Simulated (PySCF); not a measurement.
# HF: changing the method

Aim: see what other levels and later steps give for HF.

Computed with PySCF 2.14.0. Level: each script names its method and basis.

1 further run of the same task is left out (it didn't finish).

### 1 Starting geometry

HF: 2 atoms, charge 0, spin multiplicity 1.

Bond lengths: H1–F2 0.935 Å.

### 2 Base script

The input, input.py:

```python
from pyscf import gto, scf, cc

mol = gto.M(
    atom='H 0 0 0; F 0 0 0.935',
    basis='sbkjc',
    ecp={'F': 'sbkjc'},
    charge=0,
    spin=0,
    verbose=3,
)
mf = scf.RHF(mol)
mf.kernel()
mycc = cc.CCSD(mf)
mycc.kernel()
mycc.ccsd_t()
mf.dip_moment()
print('orbital energies (hartree):', mf.mo_energy[..., max(0, mol.nelec[1]-3):mol.nelec[0]+3].round(4))
```

Started as:

```bash
$ OMP_NUM_THREADS=1 python input.py
```

Its log is not repeated here.

It gives: E(SCF) = -24.422246 Eh, E(CCSD) − E(SCF) = -0.10838 Eh, (T) = -0.00164 Eh, μ = 2.40 D (of the SCF density).

The bond length is a typed value, not an optimised one.

### 3 B3pw91 (RKS)

Run 1 changes functional: none (Hartree–Fock) → b3pw91; SCF type: RHF → RKS; step after the SCF: ccsd(t) → analyze.

input.py: that of step 2 with these lines changed.

```diff
@@ -1,2 +1,2 @@
-from pyscf import gto, scf, cc
+from pyscf import gto, dft
 
@@ -10,7 +10,5 @@
 )
-mf = scf.RHF(mol)
+mf = dft.RKS(mol, xc='b3pw91')
 mf.kernel()
-mycc = cc.CCSD(mf)
-mycc.kernel()
-mycc.ccsd_t()
+mf.mulliken_pop()
 mf.dip_moment()
```

Started as:

```bash
$ OMP_NUM_THREADS=1 python input.py
```

The log of the run:

```text
converged SCF energy = -24.7762381888235
 ** Mulliken pop  **
pop of  0 H 1s            0.42669
pop of  0 H 2s            0.13808
pop of  1 F 2s            1.48446
pop of  1 F 3s            0.47569
pop of  1 F 2px           1.49809
pop of  1 F 2py           1.49809
pop of  1 F 2pz           1.17222
pop of  1 F 3px           0.50191
pop of  1 F 3py           0.50191
pop of  1 F 3pz           0.30286
 ** Mulliken atomic charges  **
charge of    0H =      0.43523
charge of    1F =     -0.43523
Dipole moment(X, Y, Z, Debye):  0.00000,  0.00000, -2.27233
orbital energies (hartree): [-0.5369 -0.4047 -0.4047  0.0571  0.71    0.71  ]
```

Wall time 1.3 s (1 thread of Intel Xeon Platinum 8175M at 2.50GHz, shared host).

Outcome: E(SCF) = -24.776238 Eh, μ = 2.27 D.

### 4 FCI

Run 2 changes step after the SCF: ccsd(t) → fci.

input.py: that of step 2 with these lines changed.

```diff
@@ -1,2 +1,2 @@
-from pyscf import gto, scf, cc
+from pyscf import gto, scf, fci
 
@@ -12,5 +12,3 @@
 mf.kernel()
-mycc = cc.CCSD(mf)
-mycc.kernel()
-mycc.ccsd_t()
+print('E(FCI) =', fci.FCI(mf).kernel()[0])
 mf.dip_moment()
```

Started as:

```bash
$ OMP_NUM_THREADS=1 python input.py
```

The log of the run:

```text
converged SCF energy = -24.4222459455929
E(FCI) = -24.532467609611782
Dipole moment(X, Y, Z, Debye): -0.00000,  0.00000, -2.40328
orbital energies (hartree): [-0.7481 -0.6429 -0.6429  0.1993  0.9391  0.9391]
```

It took 1.6 s on 1 thread of Intel Xeon Platinum 8175M at 2.50GHz, shared host.

Result: E(SCF) = -24.422246 Eh (no change), E(FCI) − E(SCF) = -0.11022 Eh, μ = 2.40 D (of the SCF density).

### 5 Revpbe (RKS)

Run 3 changes functional: none (Hartree–Fock) → revpbe; SCF type: RHF → RKS; step after the SCF: ccsd(t) → analyze.

input.py: that of step 2 with these lines changed.

```diff
@@ -1,2 +1,2 @@
-from pyscf import gto, scf, cc
+from pyscf import gto, dft
 
@@ -10,7 +10,5 @@
 )
-mf = scf.RHF(mol)
+mf = dft.RKS(mol, xc='revpbe')
 mf.kernel()
-mycc = cc.CCSD(mf)
-mycc.kernel()
-mycc.ccsd_t()
+mf.mulliken_pop()
 mf.dip_moment()
```

Started as:

```bash
$ OMP_NUM_THREADS=1 python input.py
```

The log of the run:

```text
converged SCF energy = -24.7664566356948
 ** Mulliken pop  **
pop of  0 H 1s            0.43317
pop of  0 H 2s            0.15218
pop of  1 F 2s            1.48471
pop of  1 F 3s            0.47477
pop of  1 F 2px           1.49826
pop of  1 F 2py           1.49826
pop of  1 F 2pz           1.16910
pop of  1 F 3px           0.50174
pop of  1 F 3py           0.50174
pop of  1 F 3pz           0.28607
 ** Mulliken atomic charges  **
charge of    0H =      0.41465
charge of    1F =     -0.41465
Dipole moment(X, Y, Z, Debye):  0.00000, -0.00000, -2.20092
orbital energies (hartree): [-0.4691 -0.3299 -0.3299  0.0229  0.6654  0.6654]
```

Wall time 1.3 s (1 thread of Intel Xeon Platinum 8175M at 2.50GHz, shared host).

This run: E(SCF) = -24.766457 Eh, μ = 2.20 D.

### 6 Hse06 (RKS)

Run 4 changes functional: none (Hartree–Fock) → hse06; SCF type: RHF → RKS; step after the SCF: ccsd(t) → analyze.

input.py: that of step 2 with these lines changed.

```diff
@@ -1,2 +1,2 @@
-from pyscf import gto, scf, cc
+from pyscf import gto, dft
 
@@ -10,7 +10,5 @@
 )
-mf = scf.RHF(mol)
+mf = dft.RKS(mol, xc='hse06')
 mf.kernel()
-mycc = cc.CCSD(mf)
-mycc.kernel()
-mycc.ccsd_t()
+mf.mulliken_pop()
 mf.dip_moment()
```

Started as:

```bash
$ OMP_NUM_THREADS=1 python input.py
```

The log of the run:

```text
converged SCF energy = -24.7319880028698
 ** Mulliken pop  **
pop of  0 H 1s            0.42372
pop of  0 H 2s            0.13796
pop of  1 F 2s            1.48580
pop of  1 F 3s            0.47439
pop of  1 F 2px           1.49585
pop of  1 F 2py           1.49585
pop of  1 F 2pz           1.17318
pop of  1 F 3px           0.50415
pop of  1 F 3py           0.50415
pop of  1 F 3pz           0.30495
 ** Mulliken atomic charges  **
charge of    0H =      0.43831
charge of    1F =     -0.43831
Dipole moment(X, Y, Z, Debye):  0.00000,  0.00000, -2.28282
orbital energies (hartree): [-0.5349 -0.4028 -0.4028  0.0482  0.7088  0.7088]
```

Wall time 1.6 s (1 thread of Intel Xeon Platinum 8175M at 2.50GHz, shared host).

Outcome: E(SCF) = -24.731988 Eh, μ = 2.28 D.

### 7 Side by side

| run | E(SCF) (hartree) | from base (eV) | SCF dipole (D) | after the SCF |
| --- | --- | --- | --- | --- |
| base | -24.422246 | 0 | 2.40 | CCSD(T) correlation -2.994 eV |
| b3pw91 (RKS) | -24.776238 | not comparable | 2.27 | n/a |
| FCI | -24.422246 | 0.0000 | 2.40 | FCI correlation -2.999 eV |
| revpbe (RKS) | -24.766457 | not comparable | 2.20 | n/a |
| hse06 (RKS) | -24.731988 | not comparable | 2.28 | n/a |

Wall time on 1 thread of Intel Xeon Platinum 8175M at 2.50GHz, shared host, start-up included: base 1.2 s; b3pw91 (RKS) 1.3 s; FCI 1.6 s; revpbe (RKS) 1.3 s; hse06 (RKS) 1.6 s.

What this shows: On the same reference and core, FCI gains 3.00 eV in 1.6 s; CCSD(T) reaches 100 % of that in 1.2 s. A lower total energy from another functional means nothing by itself.
